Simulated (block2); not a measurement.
# BH2F (SMILES BF) at DMRG/ANO-RCC-MB, part 2 of 2

block2 0.5.4. Earlier steps stand in the parts before.

## (3) The doublet cation: a single-point energy at DMRG/ANO-RCC-MB

Contents of make_fcidump.py:

```python
from pyscf import ao2mo, cc, dft, gto, mcscf, mp, scf
from pyscf.tools import fcidump

geom = """
B     -0.027300    -0.004000    -0.030800
F      1.061200    -0.296700     0.649900
H     -1.012500    -0.649100     0.186200
H      0.034200     0.889600    -0.825600
"""
mol = gto.M(
    atom=geom,
    basis="ano-rcc-mb",
    charge=1,
    spin=1,
    verbose=3,
    max_memory=2000,
)
print("basis functions = %d" % (mol.nao))
mf = scf.ROHF(mol)
mf.conv_tol = 1e-10
mf.max_cycle = 200
mf.kernel()
if not mf.converged:
    mf = mf.newton().run(mf.mo_coeff, mf.mo_occ)
print("reference energy = %.10f" % (mf.e_tot))
# MP2, CCSD and CCSD(T) with the same frozen core
ref = scf.UHF(mol).run(mf.make_rdm1(), conv_tol=1e-10)
pt = mp.MP2(ref, frozen=2).run()
mycc = cc.CCSD(ref, frozen=2)
mycc.max_cycle = 150
mycc.kernel()
print(f"E(MP2) = {pt.e_tot:.10f}")
if mycc.converged:
    print("CCSD total energy = %.10f" % (mycc.e_tot))
    print(f"CCSD(T) total energy = {mycc.e_tot + mycc.ccsd_t():.10f}")
# a few density functionals on the same geometry and basis
ks = dft.UKS(mol, xc="lda,vwn5").set(conv_tol=1e-9, verbose=3).run(mf.make_rdm1())
if ks.converged:
    print(f"E(SVWN5) = {ks.e_tot:.8f}")
ks = dft.UKS(mol, xc="hse06").set(conv_tol=1e-9, verbose=3).run(mf.make_rdm1())
if ks.converged:
    print(f"E(HSE06) = {ks.e_tot:.8f}")
ks = dft.UKS(mol, xc="camb3lyp").set(conv_tol=1e-9, verbose=3).run(mf.make_rdm1())
if ks.converged:
    print(f"E(CAM-B3LYP) = {ks.e_tot:.8f}")
ks = dft.UKS(mol, xc="wb97x").set(conv_tol=1e-9, verbose=3).run(mf.make_rdm1())
if ks.converged:
    print(f"E(wB97X) = {ks.e_tot:.8f}")
# rotate to MP2 natural orbitals
occ_no, mo = mcscf.addons.make_natural_orbitals(mp.MP2(mf.to_uhf(), frozen=2).run())
mf.mo_coeff = mo
# write the integrals of the correlated orbitals
cas = mcscf.CASCI(mf, 10, 11)
h1, ecore = cas.get_h1eff()
fcidump.from_integrals("FCIDUMP", h1, cas.get_h2eff(), 10, 11, nuc=ecore, ms=1)
# FCI check
ci = mcscf.CASCI(mf, 10, (6, 5))
ci.fix_spin_(ss=0.75)
ci.fcisolver.conv_tol = 1e-10
ci.fcisolver.max_cycle = 200
ci.kernel()
print("exact diagonalisation = %.10f" % (ci.e_tot))
```

Contents of input.conf:

```
sym c1
orbitals FCIDUMP
nelec 11
spin 1
irrep 1
occ 2 2 2 2 2 1 0 0 0 0
cbias 0.3
schedule
0 12 1E-07 1E-03
3 25 1E-07 1E-04
7 50 1E-07 1E-04
10 100 1E-07 1E-05
12 100 1E-08 0.0
end
maxiter 18
sweep_tol 1E-07
gaopt default
mem 1g
num_thrds 1
prefix ./tmp
outputlevel 2
onepdm
```

On the command line:

```bash
$ python make_fcidump.py && block2main input.conf
```

The program printed:

```text
$ python make_fcidump.py
basis functions = 12
converged SCF energy = -124.700012365206
reference energy = -124.7000123652
converged SCF energy = -124.706305263833  <S^2> = 0.77094543  2S+1 = 2.0208369
E(UMP2) = -124.768246536976  E_corr = -0.0619412731428884
E(SCS-UMP2) = -124.766843080283  E_corr = -0.0605378164506015
E(UCCSD) = -124.7846777164009  E_corr = -0.07837245256808632
E(MP2) = -124.7682465370
CCSD total energy = -124.7846777164
UCCSD(T) correction = -0.00477011279914625
CCSD(T) total energy = -124.7894478292
converged SCF energy = -124.377265558511  <S^2> = 0.75123259  2S+1 = 2.0012322
E(SVWN5) = -124.37726556
converged SCF energy = -125.187434406867  <S^2> = 0.75498086  2S+1 = 2.0049747
E(HSE06) = -125.18743441
converged SCF energy = -125.267665474832  <S^2> = 0.75614535  2S+1 = 2.0061359
E(CAM-B3LYP) = -125.26766547
converged SCF energy = -125.279444203435  <S^2> = 0.75455497  2S+1 = 2.0045498
E(wB97X) = -125.27944420
E(UMP2) = -124.765427680866  E_corr = -0.06541531566015
E(SCS-UMP2) = -124.764523633068  E_corr = -0.0645112678614632
CASCI E = -124.790462595966  E(CI) = -42.1162104739897  S^2 = 0.7500000
exact diagonalisation = -124.7904625960

$ block2main input.conf

********************************** INPUT START **********************************
sym                                                             c1
orbitals                                                   FCIDUMP
nelec                                                           11
spin                                                             1
irrep                                                            1
occ                                            2 2 2 2 2 1 0 0 0 0
cbias                                                          0.3
maxiter                                                         18
sweep_tol                                                    1E-07
gaopt                                                      default
mem                                                             1g
num_thrds                                                        1
prefix                                                       ./tmp
outputlevel                                                      2
onepdm
schedule                  Sweep   0-   2 : Mmps =    12 Noise =     0.001 DavTol =     1e-07
                          Sweep   3-   6 : Mmps =    25 Noise =    0.0001 DavTol =     1e-07
                          Sweep   7-   9 : Mmps =    50 Noise =    0.0001 DavTol =     1e-07
                          Sweep  10-  11 : Mmps =   100 Noise =     1e-05 DavTol =     1e-07
                          Sweep  12-  17 : Mmps =   100 Noise =         0 DavTol =     1e-08
********************************** INPUT END   **********************************

SPIN ADAPTED - REAL DOMAIN - DOUBLE PREC
qc mpo type =  QCTypes.Conventional
 UseMainStack = 0 MinDiskUsage = 1 MinMemUsage = 0 IBuf = 0 OBuf = 0
 FPCompression: prec = 1.00e-16 chunk = 1024
 IMain = 0 B / 66.8 MB DMain = 0 B / 343 MB ISeco = 0 B / 28.6 MB DSeco = 0 B / 515 MB
 OpenMP = 1 TBB = 0 BLIS = 0 MKL = GNU 2024.0.2 SeqType = Tasked AlignType = None MKLIntLen = 4
 THREADING = 2 layers : Global | Operator BatchedGEMM
 NUMBER : Global = 1 Operator = 1 Quanta = 0 MKL = 1
 COMPLEX = 1 SINGLE-PREC = 1 KSYMM = 0
using gaopt reorder =  [9 8 5 4 1 3 7 0 6 2]
read integral finished 1.1530796270817518
integral sym error =            0
MinMPOMemUsage =  False
MPS =  CCRRRRRRRR 0 2 < N=11 S=1/2 PG=0 >
GS INIT MPS BOND DIMS =       1     3    10    20    19    27    24    17    15     4     1
pre-mpo memory usage =  168 MB
build mpo start ...
build mpo finished ... Tread = 0.000 Twrite = 0.000 T = 0.004
simpl mpo start ...
simpl mpo finished ... Tread = 0.000 Twrite = 0.000 T = 0.012
GS MPO BOND DIMS =      15    22    33    48    67    48    33    22    15     1
build 1pdm mpo 1.19200720009394
build identity mpo 1.1927696741186082
memory usage =  176 MB
para mpo finished 1.1932320620398968
Environment initialization | Nsites =    10 | Center =     0
 INIT-R <-- Site =    7 ..  Bmem =   248 B Rmem =   248 B T = 0.00
 INIT-R <-- Site =    6 ..  Bmem = 2.98 KB Rmem = 2.98 KB T = 0.00
 INIT-R <-- Site =    5 ..  Bmem = 43.6 KB Rmem = 12.3 KB T = 0.00
 INIT-R <-- Site =    4 ..  Bmem =  205 KB Rmem = 31.5 KB T = 0.00
 INIT-R <-- Site =    3 ..  Bmem =  207 KB Rmem = 27.7 KB T = 0.00
 INIT-R <-- Site =    2 ..  Bmem =  241 KB Rmem = 16.0 KB T = 0.00
 INIT-R <-- Site =    1 ..  Bmem =  118 KB Rmem = 7.87 KB T = 0.00
 INIT-R <-- Site =    0 ..  Bmem = 51.9 KB Rmem = 6.55 KB T = 0.00
Time init sweep =        0.013 | MaxBmem =  241 KB | MaxRmem = 16.0 KB
 | Tread = 0.000 | Twrite = 0.001 | Tfpread = 0.000 | Tfpwrite = 0.000 | data = 107 KB | cpsd = 82.8 KB | Tasync = 0.000

env init finished 1.207509997067973

[... 4 lines left out ...]
 --> Site =    3-   4 .. Mmps =   12 Ndav =  10 E =   -123.3131352939 Error = 1.74e-04 FLOPS = 4.57e+08 Tdav = 0.01 T = 0.02
[... 3 lines left out ...]
 --> Site =    7-   8 .. Mmps =   12 Ndav =   3 E =   -124.7723449537 Error = 6.80e-06 FLOPS = 1.36e+08 Tdav = 0.00 T = 0.00
[... 12 lines left out ...]
 <-- Site =    6-   7 .. Mmps =   12 Ndav =   5 E =   -124.7725918694 Error = 2.11e-05 FLOPS = 3.04e+08 Tdav = 0.00 T = 0.01
[... 3 lines left out ...]
 <-- Site =    2-   3 .. Mmps =   12 Ndav =   7 E =   -124.7880372722 Error = 1.13e-03 FLOPS = 4.11e+08 Tdav = 0.00 T = 0.01
[... 12 lines left out ...]
 --> Site =    1-   2 .. Mmps =    9 Ndav =   3 E =   -124.7866100698 Error = 0.00e+00 FLOPS = 2.70e+08 Tdav = 0.00 T = 0.00
[... 3 lines left out ...]
 --> Site =    5-   6 .. Mmps =   12 Ndav =   6 E =   -124.7873960659 Error = 4.08e-04 FLOPS = 3.30e+08 Tdav = 0.01 T = 0.01
[... 12 lines left out ...]
 <-- Site =    8-   9 .. Mmps =    3 Ndav =   1 E =   -124.7870167389 Error = 0.00e+00 FLOPS = 9.20e+07 Tdav = 0.00 T = 0.00
[... 3 lines left out ...]
 <-- Site =    4-   5 .. Mmps =   25 Ndav =   6 E =   -124.7884806117 Error = 1.69e-05 FLOPS = 7.11e+08 Tdav = 0.01 T = 0.02
[... 3 lines left out ...]
 <-- Site =    0-   1 .. Mmps =   18 Ndav =   1 E =   -124.7897937255 Error = 1.02e-16 FLOPS = 2.84e+08 Tdav = 0.00 T = 0.00
[... 12 lines left out ...]
 --> Site =    3-   4 .. Mmps =   25 Ndav =   6 E =   -124.7901950017 Error = 3.94e-05 FLOPS = 1.76e+09 Tdav = 0.01 T = 0.02
[... 3 lines left out ...]
 --> Site =    7-   8 .. Mmps =   25 Ndav =   1 E =   -124.7901309035 Error = 8.28e-09 FLOPS = 3.26e+08 Tdav = 0.00 T = 0.00
[... 12 lines left out ...]
 <-- Site =    6-   7 .. Mmps =   25 Ndav =   3 E =   -124.7901337894 Error = 3.23e-08 FLOPS = 7.15e+08 Tdav = 0.00 T = 0.01
[... 3 lines left out ...]
 <-- Site =    2-   3 .. Mmps =   25 Ndav =   4 E =   -124.7902588175 Error = 6.23e-05 FLOPS = 1.14e+09 Tdav = 0.00 T = 0.01
[... 12 lines left out ...]
 --> Site =    1-   2 .. Mmps =   10 Ndav =   2 E =   -124.7901131526 Error = 0.00e+00 FLOPS = 6.16e+08 Tdav = 0.00 T = 0.00
[... 3 lines left out ...]
 --> Site =    5-   6 .. Mmps =   25 Ndav =   5 E =   -124.7902075404 Error = 2.58e-05 FLOPS = 1.64e+09 Tdav = 0.01 T = 0.02
[... 12 lines left out ...]
 <-- Site =    8-   9 .. Mmps =    3 Ndav =   1 E =   -124.7901526214 Error = 0.00e+00 FLOPS = 2.95e+08 Tdav = 0.00 T = 0.00
[... 3 lines left out ...]
 <-- Site =    4-   5 .. Mmps =   50 Ndav =   6 E =   -124.7903740927 Error = 2.35e-06 FLOPS = 1.50e+09 Tdav = 0.05 T = 0.08
[... 3 lines left out ...]
 <-- Site =    0-   1 .. Mmps =   18 Ndav =   1 E =   -124.7904385306 Error = 6.98e-17 FLOPS = 8.34e+08 Tdav = 0.00 T = 0.00
[... 12 lines left out ...]
 --> Site =    3-   4 .. Mmps =   50 Ndav =   4 E =   -124.7904506364 Error = 2.08e-06 FLOPS = 3.72e+09 Tdav = 0.02 T = 0.03
[... 3 lines left out ...]
 --> Site =    7-   8 .. Mmps =   50 Ndav =   1 E =   -124.7904320639 Error = 1.40e-11 FLOPS = 8.88e+08 Tdav = 0.00 T = 0.01
[... 12 lines left out ...]
 <-- Site =    6-   7 .. Mmps =   35 Ndav =   2 E =   -124.7904321007 Error = 0.00e+00 FLOPS = 1.79e+09 Tdav = 0.00 T = 0.01
[... 3 lines left out ...]
 <-- Site =    2-   3 .. Mmps =   50 Ndav =   2 E =   -124.7904461292 Error = 4.51e-06 FLOPS = 2.39e+09 Tdav = 0.00 T = 0.01
[... 12 lines left out ...]
 --> Site =    1-   2 .. Mmps =   10 Ndav =   1 E =   -124.7904403285 Error = 0.00e+00 FLOPS = 1.29e+09 Tdav = 0.00 T = 0.00
[... 3 lines left out ...]
 --> Site =    5-   6 .. Mmps =  100 Ndav =   3 E =   -124.7904616679 Error = 2.41e-08 FLOPS = 5.07e+09 Tdav = 0.02 T = 0.06
[... 12 lines left out ...]
 <-- Site =    8-   9 .. Mmps =    3 Ndav =   1 E =   -124.7904616334 Error = 0.00e+00 FLOPS = 1.16e+09 Tdav = 0.00 T = 0.00
[... 2 lines left out ...]
 <-- Site =    5-   6 .. Mmps =  100 Ndav =   2 E =   -124.7904616738 Error = 1.21e-10 FLOPS = 4.53e+09 Tdav = 0.02 T = 0.04
 <-- Site =    4-   5 .. Mmps =  100 Ndav =   3 E =   -124.7904625851 Error = 4.23e-08 FLOPS = 8.32e+09 Tdav = 0.09 T = 0.13
 <-- Site =    3-   4 .. Mmps =  100 Ndav =   1 E =   -124.7904624502 Error = 1.64e-08 FLOPS = 5.43e+09 Tdav = 0.01 T = 0.03
 <-- Site =    2-   3 .. Mmps =  100 Ndav =   1 E =   -124.7904624296 Error = 2.01e-08 FLOPS = 3.37e+09 Tdav = 0.00 T = 0.02
 <-- Site =    1-   2 .. Mmps =   91 Ndav =   1 E =   -124.7904624295 Error = 2.42e-14 FLOPS = 1.88e+09 Tdav = 0.00 T = 0.01
 <-- Site =    0-   1 .. Mmps =   18 Ndav =   1 E =   -124.7904624295 Error = 1.12e-16 FLOPS = 1.76e+09 Tdav = 0.00 T = 0.00
[... 5 lines left out ...]
 | Trot = 0.007 | Tctr = 0.001 | Tint = 0.000 | Tmid = 0.005 | Tdctr = 0.001 | Tdiag = 0.004 | Tinfo = 0.003
 | Teff = 0.062 | Tprt = 0.033 | Teig = 0.120 | Tblk = 0.237 | Tmve = 0.022 | Tdm = 0.001 | Tsplt = 0.006 | Tsvd = 0.000 | Torth = 0.000

Sweep =   12 | Direction =  forward | Bond dimension =  100 | Noise =  0.00e+00 | Dav threshold =  1.00e-08
 --> Site =    0-   1 .. Mmps =    3 Ndav =   1 E =   -124.7904624295 Error = 0.00e+00 FLOPS = 1.73e+09 Tdav = 0.00 T = 0.00
 --> Site =    1-   2 .. Mmps =   10 Ndav =   1 E =   -124.7904624295 Error = 0.00e+00 FLOPS = 2.40e+09 Tdav = 0.00 T = 0.01
 --> Site =    2-   3 .. Mmps =   35 Ndav =   1 E =   -124.7904624295 Error = 0.00e+00 FLOPS = 3.36e+09 Tdav = 0.00 T = 0.01
 --> Site =    3-   4 .. Mmps =   95 Ndav =   3 E =   -124.7904624589 Error = 8.36e-14 FLOPS = 6.50e+09 Tdav = 0.02 T = 0.04
 --> Site =    4-   5 .. Mmps =  100 Ndav =   3 E =   -124.7904625946 Error = 6.54e-08 FLOPS = 8.44e+09 Tdav = 0.08 T = 0.11
 --> Site =    5-   6 .. Mmps =  100 Ndav =   2 E =   -124.7904622844 Error = 3.56e-12 FLOPS = 5.23e+09 Tdav = 0.02 T = 0.04
 --> Site =    6-   7 .. Mmps =   51 Ndav =   1 E =   -124.7904622844 Error = 1.89e-14 FLOPS = 2.60e+09 Tdav = 0.00 T = 0.02
 --> Site =    7-   8 .. Mmps =   15 Ndav =   1 E =   -124.7904622844 Error = 7.46e-17 FLOPS = 8.28e+08 Tdav = 0.00 T = 0.01
 --> Site =    8-   9 .. Mmps =    4 Ndav =   1 E =   -124.7904622844 Error = 9.62e-18 FLOPS = 1.16e+08 Tdav = 0.00 T = 0.00
Time elapsed =      1.811 | E =    -124.7904625946 | DE = -9.43e-09 | DW = 6.53804e-08
Time sweep =        0.229 | 899 MFLOP/SWP
 | Dmem = 1.37 MB (20%) | Imem = 106 KB (96%) | Hmem = 8.14 MB | Wmem = 141 KB | Pmem = 0 B
 | Tread = 0.004 | Twrite = 0.003 | Tfpread = 0.003 | Tfpwrite = 0.002 | Tmporead = 0.000
 | data = 1.81 MB | cpsd = 1.30 MB | Tasync = 0.000
 | Trot = 0.007 | Tctr = 0.003 | Tint = 0.001 | Tmid = 0.006 | Tdctr = 0.002 | Tdiag = 0.004 | Tinfo = 0.003
 | Teff = 0.058 | Tprt = 0.000 | Teig = 0.127 | Tblk = 0.203 | Tmve = 0.025 | Tdm = 0.000 | Tsplt = 0.004 | Tsvd = 0.000 | Torth = 0.000

Final canonical form =  LLLLLLLLLC 8
DMRG Energy = -124.790462594555734
npdm string = ['(C+D)0']

Build NPDM MPO | Nsites =    10 | Nmaxops =  2 | SymbolFree = T | Cutoff = 0.00e+00
 Site =     0 /    10 .. L =        4 R =        1 M =            0 Tmid = 0.000 T = 0.000
 Site =     1 /    10 .. L =        4 R =       19 M =           19 Tmid = 0.000 T = 0.000
 Site =     2 /    10 .. L =        4 R =       17 M =           17 Tmid = 0.000 T = 0.000
 Site =     3 /    10 .. L =        4 R =       15 M =           15 Tmid = 0.000 T = 0.000
 Site =     4 /    10 .. L =        4 R =       13 M =           13 Tmid = 0.000 T = 0.000
 Site =     5 /    10 .. L =        4 R =       11 M =           11 Tmid = 0.000 T = 0.000
 Site =     6 /    10 .. L =        4 R =        9 M =            9 Tmid = 0.000 T = 0.000
 Site =     7 /    10 .. L =        4 R =        7 M =            7 Tmid = 0.000 T = 0.000
 Site =     8 /    10 .. L =        4 R =        5 M =            5 Tmid = 0.000 T = 0.000
 Site =     9 /    10 .. L =        1 R =        4 M =            4 Tmid = 0.000 T = 0.000
Ttotal =      0.000

Environment initialization | Nsites =    10 | Center =     8
 INIT-L --> Site =    1 ..  Bmem =    80 B Rmem =    80 B T = 0.00
 INIT-L --> Site =    2 ..  Bmem =    80 B Rmem =   640 B T = 0.00
 INIT-L --> Site =    3 ..  Bmem =   640 B Rmem = 6.02 KB T = 0.00
 INIT-L --> Site =    4 ..  Bmem = 6.02 KB Rmem = 39.2 KB T = 0.00
 INIT-L --> Site =    5 ..  Bmem = 39.2 KB Rmem = 38.6 KB T = 0.00
 INIT-L --> Site =    6 ..  Bmem = 38.6 KB Rmem = 38.4 KB T = 0.00
 INIT-L --> Site =    7 ..  Bmem = 38.4 KB Rmem = 11.3 KB T = 0.00
 INIT-L --> Site =    8 ..  Bmem = 11.3 KB Rmem = 1.23 KB T = 0.00
Time init sweep =        0.003 | MaxBmem = 39.2 KB | MaxRmem = 38.6 KB
 | Tread = 0.000 | Twrite = 0.000 | Tfpread = 0.000 | Tfpwrite = 0.000 | data = 135 KB | cpsd = 96.7 KB | Tasync = 0.000

Expectation | Direction = backward | BRA bond dimension =  100 | KET bond dimension =  100
 <-- Site =    8-   9 .. Nterms =            4 Error =  0.000000000000/ 0.000000000000 FLOPS = 8.77e+06 Tmult = 0.00 T = 0.00
 <-- Site =    7-   8 .. Nterms =            5 Error =  0.000000000000/ 0.000000000000 FLOPS = 4.00e+08 Tmult = 0.00 T = 0.00
 <-- Site =    6-   7 .. Nterms =            7 Error =  0.000000000000/ 0.000000000000 FLOPS = 3.01e+09 Tmult = 0.00 T = 0.00
 <-- Site =    5-   6 .. Nterms =            9 Error =  0.000000000000/ 0.000000000000 FLOPS = 6.11e+09 Tmult = 0.00 T = 0.00
 <-- Site =    4-   5 .. Nterms =           11 Error =  0.000000006156/ 0.000000000000 FLOPS = 8.77e+09 Tmult = 0.00 T = 0.01
 <-- Site =    3-   4 .. Nterms =           13 Error =  0.000000000109/ 0.000000000000 FLOPS = 4.48e+09 Tmult = 0.00 T = 0.01
 <-- Site =    2-   3 .. Nterms =           15 Error =  0.000000000000/ 0.000000000000 FLOPS = 1.84e+09 Tmult = 0.00 T = 0.01
 <-- Site =    1-   2 .. Nterms =           17 Error =  0.000000000000/ 0.000000000000 FLOPS = 1.34e+09 Tmult = 0.00 T = 0.01
 <-- Site =    0-   1 .. Nterms =           19 Error =  0.000000000000/ 0.000000000000 FLOPS = 9.41e+08 Tmult = 0.00 T = 0.00
Time elapsed =      0.036
Time sweep =        0.036 | 12.9 MFLOP/SWP
 | Dmem = 339 KB (41%) | Imem = 21.8 KB (93%) | Hmem = 2.34 MB | Wmem = 139 KB | MaxBmem = 199 KB | MaxRmem = 151 KB
 | Tread = 0.001 | Twrite = 0.001 | Tfpread = 0.001 | Tfpwrite = 0.001 | data = 728 KB | cpsd = 553 KB | Tasync = 0.000
 | Trot = 0.005 | Tctr = 0.000 | Tint = 0.000 | Tmid = 0.000 | Tdctr = 0.000 | Tdiag = 0.000 | Tinfo = 0.001
 | Teff = 0.006 | Texpt = 0.003 | Tblk = 0.027 | Tmve = 0.009

NPDM Sorting | Nsites =    10 | Nmaxops =  2 | DotSite = 2 | SymbolFree = T | Compressed = T | LowMem = F | Mem = 800 B
 Site =     0 ..  T = 0.000
 Site =     1 ..  T = 0.000
 Site =     2 ..  T = 0.000
 Site =     3 ..  T = 0.000
 Site =     4 ..  T = 0.000
 Site =     5 ..  T = 0.000
 Site =     6 ..  T = 0.000
 Site =     7 ..  T = 0.000
 Site =     8 ..  T = 0.000
Ttotal =      0.000

DMRG OCC =   1.999 1.978 1.962 1.968 1.959 1.028 0.044 0.026 0.015 0.021
```

Run time: 16 s. Hardware: 1 thread of Intel Xeon Platinum 8488C (Sapphire Rapids), shared host; peak memory 0.21 GiB.

## (4) What came out

This closing draws on all 2 parts.

Level: DMRG/ANO-RCC-MB, 2 core orbitals frozen.

| quantity | value |
| --- | --- |
| run 1, DMRG/ANO-RCC-MB: total energy | -125.28755 Eh |
| run 1, DMRG/ANO-RCC-MB: T1 diagnostic of the CCSD step | 0.017 |
| doublet cation: total energy | -124.79046 Eh |
| vertical ionisation energy (to the doublet cation) | 13.526 eV |

**Reading.** The vertical ionisation energy comes to 13.53 eV (312 kcal/mol). In a minimal basis such a difference can be off by several eV, whatever the method. The basis (run 1, DMRG/ANO-RCC-MB) was made for a relativistic Hamiltonian, but the run is non-relativistic. The basis (doublet cation) was made for a relativistic Hamiltonian, but the run is non-relativistic.
